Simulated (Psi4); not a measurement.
# U-wB97X/def2-SVPD run of AlNH3O (SMILES [NH2][Al][OH])

Aim: the energy change on altering one bond length of AlNH3O at U-wB97X/def2-SVPD, from 2 runs. 

The results are computed with Psi4 1.11.

2 further runs of the same task are left out: 2 set aside as unsound or not needed. Runs told in other sessions of the task aren't counted.

## (1) The system as given

AlNH3O has 6 atoms, charge 0, and is taken as a doublet. SMILES: `[NH2][Al][OH]`. The shape is that of a PBE0-D4/def2-TZVP optimisation. This is one conformer, not always the lowest.

Bond lengths: N1–Al2 1.769 Å, Al2–O3 1.705 Å, N1–H4 1.009 Å, N1–H5 1.006 Å, O3–H6 0.956 Å. Angles: N1–Al2–O3 116.1°, Al2–N1–H4 124.1°, Al2–N1–H5 125.0°, Al2–O3–H6 122.8°, H4–N1–H5 110.9°.

## (2) The energy at U-wB97X/def2-SVPD

The input, alh3no.in:

```
memory 2200 MB

molecule molecule1 {
  0 2
  N
  Al 1 1.769025
  O 2 1.705439 1 116.07671
  H 1 1.008658 2 124.12916 3 -0.00199
  H 1 1.006125 4 110.91983 2 179.99754
  H 3 0.95553 2 122.80363 1 -179.99891
  symmetry c1
}

set basis def2-SVPD
set reference uks
set puream true
set e_convergence 1e-09
set d_convergence 1e-08
set scf_type pk
set dft_radial_points 99
set dft_spherical_points 590
set maxiter 100

energy_value, wavefunction = energy("wb97x", return_wfn=True)
oeprop(wavefunction, "WIBERG_LOWDIN_INDICES", "QUADRUPOLE", "MULLIKEN_CHARGES", title="WB97X")
print_variables()
```

Run with:

```sh
$ psi4 alh3no.in alh3no.out -n 1
```

alh3no.out (excerpt; [...] marks lines left out):

```text
[...]
  Running in c1 symmetry.
[...]
  Nuclear repulsion =   93.731226671658803
[...]
  Multiplicity = 2
[...]
  Nalpha       = 16
  Nbeta        = 15
[...]
    Number of basis functions: 91
[...]
   @UKS iter   1:  -373.68554126825080   -5.67862e-01   1.02449e-02 ADIIS/DIIS
[...]
   @UKS iter  13:  -374.05323246845296   -4.66116e-12   3.64797e-09 DIIS
[...]
   @S^2 Observed:                7.512098942E-01
[...]
    Orbital Energies [Eh]
    ---------------------
    Alpha Occupied:
       1A    -56.050093     2A    -19.194169     3A    -14.377439
       4A     -4.243912     5A     -2.798626     6A     -2.796815
       7A     -2.793495     8A     -1.087513     9A     -0.944013
      10A     -0.618209    11A     -0.586012    12A     -0.524696
      13A     -0.467728    14A     -0.437781    15A     -0.367971
      16A     -0.287342
    Alpha Virtual:
      17A      0.060770    18A      0.070440    19A      0.086964
      20A      0.121601    21A      0.138961    22A      0.153225
      23A      0.167973    24A      0.176111    25A      0.184101
[...]
  @UKS Final Energy:  -374.05323246845296
   => Energetics <=
    Nuclear Repulsion Energy =             93.7312266716588027
    One-Electron Energy =                -703.4467620207240088
    Two-Electron Energy =                 261.4037074263570162
    DFT Exchange-Correlation Energy =     -25.7414045457447216
    Empirical Dispersion Energy =           0.0000000000000000
    VV10 Nonlocal Energy =                  0.0000000000000000
    Total Energy =                       -374.0532324684529613
  UHF NO Occupations:
  HONO-2 :   14  A 1.9998163
  HONO-1 :   15  A 1.9996652
[...]
 Multipole Moments:
 ------------------------------------------------------------------------------------
     Multipole            Electronic (a.u.)      Nuclear  (a.u.)        Total (a.u.)
 ------------------------------------------------------------------------------------
 L = 1.  Multiply by 2.5417464519 to convert [e a0] to [Debye]
 Dipole X            :         -0.0000103            0.0000230            0.0000127
 Dipole Y            :          1.0497577           -0.7350636            0.3146940
 Dipole Z            :          2.3354259           -2.2901287            0.0452973
 Magnitude           :                                                    0.3179374
 L = 2.  Multiply by 1.3450342976 to convert [e a0^2] to [Debye ang]
 Quadrupole XX       :        -18.9962599            0.0000000          -18.9962599
 Quadrupole XY       :         -0.0000606            0.0000779            0.0000173
[...]
  Mulliken Charges: (a.u.)
   Center  Symbol    Alpha    Beta     Spin     Total
       1     N     3.47476  3.35894  0.11582  0.16629
       2    AL     6.55914  5.84439  0.71475  0.59647
       3     O     4.45865  4.25776  0.20088 -0.71641
       4     H     0.55467  0.54146  0.01321 -0.09613
       5     H     0.53459  0.55393 -0.01934 -0.08851
       6     H     0.41820  0.44352 -0.02532  0.13829
   Total alpha = 16.00000, Total beta = 15.00000, Total charge =  0.00000
  Wiberg Bond Indices using Orthogonal Lowdin Orbitals:
[...]
```

It took 16 s on 1 thread of AMD EPYC 9R45 (Zen 5), shared host; peak memory 1.2 GiB.

## (3) The distorted shape

The input, alh3no.in:

```
memory 2200 MB

molecule geom {
  0 2
  N     -0.547271    -0.256905    -0.252015
  Al     0.971829     0.104195     0.579485
  O      1.570729    -1.115605     1.609985
  H     -1.057671    -1.120705    -0.148415
  H     -1.394700     0.861600    -1.396800
  H      2.382329    -1.022205     2.105585
  symmetry c1
  no_reorient
  no_com
}

set {
  basis                def2-SVPD
  reference            uks
  puream               true
  e_convergence        1e-09
  d_convergence        1e-08
  scf_type             pk
  dft_radial_points    99
  dft_spherical_points 590
  maxiter              100
}

energy_value, wavefunction = energy("wb97x", return_wfn=True)
oeprop(wavefunction, "MULLIKEN_CHARGES", "QUADRUPOLE", "DIPOLE")
print_variables()
```

Run with:

```sh
$ psi4 alh3no.in alh3no.out -n 1
```

alh3no.out (excerpt; [...] marks lines left out):

```text
[...]
  Running in c1 symmetry.
[...]
  Nuclear repulsion =   91.203824957867155
[...]
  Multiplicity = 2
[...]
  Nalpha       = 16
  Nbeta        = 15
[...]
    Number of basis functions: 91
[...]
   @UKS iter   1:  -373.39971731565498   -6.07305e-01   1.10992e-02 ADIIS/DIIS
[...]
   @UKS iter  22:  -373.89955461659002   -5.11591e-13   8.90596e-09 DIIS
[...]
   @S^2 Observed:                7.588633200E-01
[...]
  @UKS Final Energy:  -373.89955461659002
   => Energetics <=
    Nuclear Repulsion Energy =             91.2038249578671554
    One-Electron Energy =                -698.3883567023374326
    Two-Electron Energy =                 258.8806013314253960
    DFT Exchange-Correlation Energy =     -25.5956242035451460
    Empirical Dispersion Energy =           0.0000000000000000
    VV10 Nonlocal Energy =                  0.0000000000000000
    Total Energy =                       -373.8995546165900237
  UHF NO Occupations:
  HONO-2 :   14  A 1.9996608
  HONO-1 :   15  A 1.9961883
[...]
 Multipole Moments:
 ------------------------------------------------------------------------------------
     Multipole            Electronic (a.u.)      Nuclear  (a.u.)        Total (a.u.)
 ------------------------------------------------------------------------------------
 L = 1.  Multiply by 2.5417464519 to convert [e a0] to [Debye]
 Dipole X            :        -40.2215594           40.2486531            0.0270937
 Dipole Y            :         20.4909543          -20.1254887            0.3654656
 Dipole Z            :        -36.4709929           36.3005995           -0.1703933
 Magnitude           :                                                    0.4041448
 L = 2.  Multiply by 1.3450342976 to convert [e a0^2] to [Debye ang]
 Quadrupole XX       :       -168.5051052          153.0246772          -15.4804279
 Quadrupole XY       :         50.4890966          -50.6002637           -0.1111671
[...]
```

Run time: 24 s. Hardware: 1 thread of AMD EPYC 9R45 (Zen 5), shared host; peak memory 1.2 GiB.

## (4) What came out

Level: U-wB97X/def2-SVPD.

```
                                                         quantity          value
                                        first shape: total energy  -374.05323 Eh
                                       first shape: dipole moment         0.81 D
                  first shape: HOMO energy (highest over α and β)       -7.82 eV
                   first shape: LUMO energy (lowest over α and β)       -1.62 eV
                                                first shape: ⟨S²⟩          0.751
                                    distorted shape: total energy  -373.89955 Eh
                                   distorted shape: dipole moment         1.03 D
              distorted shape: HOMO energy (highest over α and β)       -7.82 eV
               distorted shape: LUMO energy (lowest over α and β)       -1.71 eV
                                            distorted shape: ⟨S²⟩          0.759
energy change with the N1–H5 bond stretched from 1.006 to 1.811 Å       4.182 eV
```

What this shows: With the N1–H5 bond stretched from 1.006 to 1.811 Å the energy rises by 4.18 eV (403 kJ/mol). The first shape isn't relaxed at this level, so the change isn't measured from a minimum. Mulliken charges (first shape) run from -0.72 on O3 to +0.60 on Al2; in a basis this large or diffuse they mean little. With no_com the log's rotational constants are taken about the origin, not the centre of mass, so they aren't the molecule's.
